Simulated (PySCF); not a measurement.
Cl, SMILES `[Cl]` (charge 0, multiplicity 2)

Level of theory: B3LYP-D3(BJ)/def2-TZVP in PySCF 2.14.0.

```
Property                                              Result
-----------------------------  -----------------------------
highest occupied spin orbital                       -9.27 eV
dipole moment                                         0.00 D
total energy                                    -460.1670 Ha
cost                           around 3 core-seconds (rough)
```

```xyz
1

Cl     0.0000     0.0000     0.0000
```
Charge 0, spin multiplicity 2.
